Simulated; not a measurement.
# singlet C2H3O− at 3 levels

Wanted: a comparison of 3 runs (HF/aug-cc-pVDZ, B2PLYP/aug-cc-pVDZ, PBE/aug-cc-pVDZ) of singlet C2H3O−. 

The calculation is run with an electronic-structure code.

33 further runs of the same task are left out: 33 set aside as unsound or not needed. Runs told in other sessions of the task aren't counted.

## Step 1: The structure to begin with

The species is C2H3O− (6 atoms), meant as a singlet with charge -1. SMILES of the parent species: `C=C[O]`. Geometry: relaxed at PBE0-D4/def2-TZVP. That shape belongs to the parent species and isn't relaxed for this state.

Bond lengths: C1–C2 1.420 Å, C2–O3 1.226 Å, C1–H4 1.083 Å, C1–H5 1.083 Å, C2–H6 1.106 Å. Angles: C1–C2–O3 123.0°, C1–C2–H6 116.8°, O3–C2–H6 120.2°, C2–C1–H4 119.3°, C2–C1–H5 121.1°, H4–C1–H5 119.6°.

## Step 2: A single-point energy at HF/aug-cc-pVDZ (run 1)

The input, job.yaml:

```yaml
crystal:
  periodic: [false, false, false]
  atoms:
    - {symbol: C, position_ang: [-0.535600, 0.055800, -0.481000]}
    - {symbol: C, position_ang: [0.531200, -0.055700, 0.450000]}
    - {symbol: O, position_ang: [0.984900, -1.132800, 0.821000]}
    - {symbol: H, position_ang: [-0.977900, -0.844800, -0.889800]}
    - {symbol: H, position_ang: [-0.912600, 1.024000, -0.787600]}
    - {symbol: H, position_ang: [0.952100, 0.889600, 0.841100]}
basis:
  gaussian: {orbitals: aug-cc-pVDZ}
total_charge: -1
hamiltonian: {xc: hf}
accuracy: high
output: {orbitals: {seedname: orbitals}}
```

Command:

```
$ dft run job.yaml --threads 1 --pin off --max-ram 2610MiB --events-out events.jsonl --progress --plain --runs-dir runs
```

Log:

```text
Warning: RAYON_NUM_THREADS=1 ignored (pool sized by the plan → 1); use --threads N
Functional definition: HF
  name "HF"
  exchange = exact_x
  correlation = 0
1866 factors; integrals over basis functions are off by at most 2.9e-9 eV
mean field evaluation 1: about -4143.2416 eV, gradient 2.5e1 eV
mean field evaluation 2: about -4143.2428 eV, gradient 2.5e1 eV
mean field evaluation 4: about -4144.9540 eV, gradient 3.0e0 eV
mean field evaluation 8: about -4144.9893 eV, gradient 1.3e-3 eV
mean field -4144.98928368 eV, -152.3255466005 hartree, gradient 1.8e-8 eV, S^2 0.000000; 0 other end points of the search recorded, 0 dependent functions left out
reference -4144.98928368 eV, -152.3255466005 hartree; 12, 12 occupied and 84, 84 virtual orbitals, 1866 factors
Total energy: -4144.98928368 eV, -152.3255466005 hartree
```

It took 2.2 s on 1 thread of Arm Neoverse V2, shared host; peak memory 0.23 GiB.

## Step 3: A single-point energy at B2PLYP/aug-cc-pVDZ (run 2)

The input, job.yaml:

```yaml
crystal:
  periodic: [false, false, false]
  atoms:
    - symbol: C
      position_ang: [-0.535600, 0.055800, -0.481000]
    - symbol: C
      position_ang: [0.531200, -0.055700, 0.450000]
    - symbol: O
      position_ang: [0.984900, -1.132800, 0.821000]
    - symbol: H
      position_ang: [-0.977900, -0.844800, -0.889800]
    - symbol: H
      position_ang: [-0.912600, 1.024000, -0.787600]
    - symbol: H
      position_ang: [0.952100, 0.889600, 0.841100]
basis:
  gaussian:
    orbitals: aug-cc-pVDZ
total_charge: -1
magnetization:
  spin_polarized: false
  initial_magnetization: 0
hamiltonian:
  xc: {name: B2PLYP}
correlation:
  frozen_orbitals: {C: 1, H: 0, O: 1}
accuracy: high
output:
  orbitals: {seedname: orbitals}
```

Command:

```
$ dft run job.yaml --threads 1 --pin off --max-ram 2610MiB --events-out events.jsonl --progress --plain --runs-dir runs
```

Log (excerpt; [...] marks lines left out):

```text
Warning: RAYON_NUM_THREADS=1 ignored (pool sized by the plan → 1); use --threads N
Functional definition: B2PLYP
  name "B2PLYP"
[...]
1866 factors; integrals over basis functions are off by at most 2.9e-9 eV
[...]
mean field -4161.68658069 eV, -152.9391609477 hartree, gradient 1.9e-8 eV, S^2 0.000000; 0 other end points of the search recorded, 0 dependent functions left out
3 core orbitals not correlated: weight in the atoms' cores, before any rotation towards them, 1.000 or more for the frozen orbitals, at most 0.000 for the correlated occupied ones
reference -4161.68660175 eV, -152.9391617218 hartree; 9, 9 occupied and 84, 84 virtual orbitals, 1866 factors
second order -16.73625232 eV of doubles, -0.00000000 eV of singles
Total energy: -4166.20538988 eV, -153.1052241225 hartree
```

Wall time 7.5 s (1 thread of Arm Neoverse V2, shared host); peak memory 0.25 GiB.

## Step 4: A single-point energy at PBE/aug-cc-pVDZ (run 3)

The input, run.yaml:

```yaml
crystal:
  periodic: [false, false, false]
  atoms:
    - symbol: C
      position_ang: [-0.535600, 0.055800, -0.481000]
    - symbol: C
      position_ang: [0.531200, -0.055700, 0.450000]
    - symbol: O
      position_ang: [0.984900, -1.132800, 0.821000]
    - symbol: H
      position_ang: [-0.977900, -0.844800, -0.889800]
    - symbol: H
      position_ang: [-0.912600, 1.024000, -0.787600]
    - symbol: H
      position_ang: [0.952100, 0.889600, 0.841100]
basis:
  gaussian: {orbitals: aug-cc-pVDZ}
total_charge: -1
magnetization: {spin_polarized: false}
hamiltonian: {xc: {name: PBE}}
accuracy: high
output: {orbitals: {seedname: orbitals}}
```

Command:

```
$ dft run run.yaml --threads 1 --pin off --max-ram 2610MiB --events-out events.jsonl --progress --plain --runs-dir runs
```

Log:

```text
Warning: RAYON_NUM_THREADS=1 ignored (pool sized by the plan → 1); use --threads N
Functional definition: PBE
  name "PBE"
  parameter kappa = 0.804
  parameter beta = 0.06672455060314922
  exchange = pbe_x(kappa = kappa, mu = beta*pi^2/3)
  correlation = pbe_c(beta = beta)
1866 factors; integrals over basis functions are off by at most 2.9e-9 eV
mean field evaluation 1: about -4159.4289 eV, gradient 4.6e1 eV
mean field evaluation 2: about -4121.9001 eV, gradient 9.6e1 eV
mean field evaluation 4: about -4164.1478 eV, gradient 2.2e1 eV
mean field evaluation 8: about -4165.3192 eV, gradient 5.9e-1 eV
mean field evaluation 16: about -4165.3154 eV, gradient 2.1e-5 eV
mean field -4165.31541935 eV, -153.0725183089 hartree, gradient 2.9e-8 eV, S^2 0.000000; 0 other end points of the search recorded, 0 dependent functions left out
reference -4165.31542300 eV, -153.0725184429 hartree; 12, 12 occupied and 84, 84 virtual orbitals, 1866 factors
Total energy: -4165.31542300 eV, -153.0725184429 hartree
```

It took 4.8 s on 1 thread of Arm Neoverse V2, shared host; peak memory 0.22 GiB.

## Step 5: The series

| run | level | frozen core orbitals | energy (Eh) | HOMO energy (eV) | LUMO energy (eV) | HOMO–LUMO gap (eV) | wall time |
| --- | --- | --- | --- | --- | --- | --- | --- |
| 1 | HF/aug-cc-pVDZ | – | -152.325547 | -1.79 | 4.27 | 6.06 | 2.2 s |
| 2 | B2PLYP/aug-cc-pVDZ | 3 | -153.105224 | -0.37 | 3.78 | 4.15 | 7.5 s |
| 3 | PBE/aug-cc-pVDZ | – | -153.072518 | 1.39 | 3.13 | 1.74 | 4.8 s |

## Step 6: Results

| quantity | value |
| --- | --- |
| run 3: total energy | -153.07252 Eh |
| run 3: HOMO energy | 1.39 eV |
| run 3: LUMO energy | 3.13 eV |
| run 3: HOMO–LUMO gap (to an unbound level, set by the basis) | 1.74 eV |

In words: The HOMO–LUMO gap runs from 1.74 eV (PBE/aug-cc-pVDZ) to 6.06 eV (HF/aug-cc-pVDZ). Exact exchange widens orbital gaps. The empty levels of an anion lie above zero and hang on the basis. Totals of different functionals can't be ranked against each other. In run 3 the HOMO lies above zero, from self-interaction, a short basis or an electron that isn't bound. All runs together took 15 s, the longest 7.5 s.
